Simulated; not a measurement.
**CNO− (SMILES N#C[O-]): energies and forces away from the minimum**

The task here is to estimate one member of a computed series from the others.

The runs use an electronic-structure code, Gaussian basis; single points with forces in def2-TZVPPD.

Levels: PBE-D4, r2SCAN-D4, PBE0-D4, wB97M-V, Hartree-Fock, MP2, CCSD, CCSD(T). Each coordinate is moved by a Gaussian draw of the width named (0.7 of it for atoms other than hydrogen): 0.06, 0.09, 0.12, 0.12 Å.

Cores are frozen in the correlated methods.

11 further runs of the same task are left out: 11 set aside as unsound or not needed.

## The system as given

The minimum, relaxed at PBE0-D4: SMILES `N#C[O-]`, 3 atoms, charge -1, spin multiplicity 1.

Atoms are counted from 1 here; the program's logs count them from 0.

Bond lengths: N1–C2 1.185 Å, C2–O3 1.221 Å. Angles: N1–C2–O3 180.0°.

As a file:

```xyz
3
charge -1, multiplicity 1
N     0.5086   -1.0713    0.1655
C     0.0051   -0.0107    0.0017
O    -0.5137    1.0820   -0.1671
```

Energies of the minimum (eV), from earlier single points: PBE-D4 -4572.14714, r2SCAN-D4 -4574.62668, PBE0-D4 -4571.84760, B3LYP-D4 -4577.13437, wB97M-V -4575.79787, CCSD(T) -4568.44780.

Set-up of the first run:

ccsdt-tzvppd/in.yaml

```yaml
crystal:
  periodic: [false, false, false]
  atoms:
    - {symbol: N, position_ang: [0.505502, -1.034045, 0.089616]}
    - {symbol: C, position_ang: [-0.033175, -0.060677, -0.033131]}
    - {symbol: O, position_ang: [-0.495353, 1.028502, -0.138874]}
basis:
  gaussian: {orbitals: "def2-TZVPPD.json"}
total_charge: -1
correlation: {method: ccsd_t}
output: {forces: true}
```

The basis file named in the input lies beside it (Basis Set Exchange, JSON).

The command line of these runs was not kept.

Steps of the session up to this table: Structure 1, width 0.06 Å; Structure 2, width 0.09 Å; Structure 3, width 0.12 Å; Structure 4, width 0.12 Å.

One of the session's tables, all rows but one given; the rest of the session is left out.

```
   method  RMS force component (eV/Å)  angle to CCSD(T) forces (°)
   PBE-D4                       4.951                          1.2
r2SCAN-D4                       4.953                          3.5
  PBE0-D4                       5.072                          6.2
  wB97M-V                           ?                            ?
  CCSD(T)                       5.001                    reference
```

**Question.** Estimate the row for wB97M-V.

The run gave: RMS force component (eV/Å): 5.138; angle to CCSD(T) forces (°): 5.8. In the column «RMS force component (eV/Å)» it is the highest.

Cost: 57 timed runs behind this (inputs of 3 atoms) took 0.45 to 19 s of wall time each (median 0.9 s), on 2 threads (processor not recorded). Of these: PBE-D4/def2-TZVPPD (11 runs), 0.45 to 0.8 s each; B3LYP-D4/def2-TZVPPD, 0.6 s; PBE0-D4/def2-TZVPPD (11 runs), 0.6 to 0.9 s each; r2SCAN-D4/def2-TZVPPD (11 runs), 0.7 to 1.3 s each; wB97M-V/def2-TZVPPD (11 runs), 1.4 to 2.1 s each; CCSD(T)/def2-TZVPPD (11 runs), 2.3 to 19 s each. This isn't a like-for-like benchmark. The program was a development build.
